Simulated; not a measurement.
Mulliken charges of C$_{2}$H$_{4}$FNO, SMILES `O=CNCF` from PBE/def2-TZVPP (PBE0-D4/def2-TZVP geometry).

```csv
atom,x (Å),y (Å),z (Å),charge (e)
O1,-1.595,0.219,1.164,-0.279
C2,-0.461,0.620,1.117,0.130
N3,0.476,0.212,0.211,-0.140
C4,0.167,-0.653,-0.864,0.091
F5,-0.121,0.060,-2.014,-0.196
H6,-0.053,1.356,1.833,0.045
H7,1.372,0.669,0.225,0.160
H8,-0.714,-1.235,-0.597,0.100
H9,1.019,-1.296,-1.092,0.091
```

**Question.** By hand: the dipole of these point charges (1 e Å = 4.8032 D).

**Answer.** Σ q r = (0.596, -0.155, 0.066) e Å, of length 0.619 e Å = 2.97 D.

**Question.** How does the dipole of the full density compare? (Best estimate.)

**Answer.** The calculation gave: (0.750, -0.024, 0.093) e Å, 3.63 D; the point charges give 0.82 times that, at 13° from its direction.

Point charges leave out the atoms' own dipoles, such as those of lone pairs, and Mulliken's split depends on the basis, so the two needn't agree.

Wall-clock times of runs on this molecule (9 atoms): PBE0-D4/def2-TZVPP single point, 2.7 s; PBE0-D4/def2-TZVP relaxation, 81 s; PBE0-D4/def2-TZVP vibrational analysis, 2 min. They ran on 2 threads of AMD EPYC 7B13. The hosts were shared, and the program was a development build.
